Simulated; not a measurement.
**Surface energy of the (100) face of bcc Nb at several levels of theory**

No measured value is used here.

| level (code) | value (J/m²) |
|---|---|
| PBE | 2.32 |
| r²SCAN | [?] |
| HSE06 | 2.32 |

Problem. What belongs in the gaps?

Solution. 
- r²SCAN, value (J/m²): 2.43

Computed faces are unreconstructed. HSE06: exact exchange on metals is sensitive to the k mesh and can open a false gap. Values are at the level's own equilibrium cell; HSE06 at the r²SCAN cell. The program's density-functional and Hartree–Fock values are scalar-relativistic unless marked +SOC, with PAW data made under PBE.
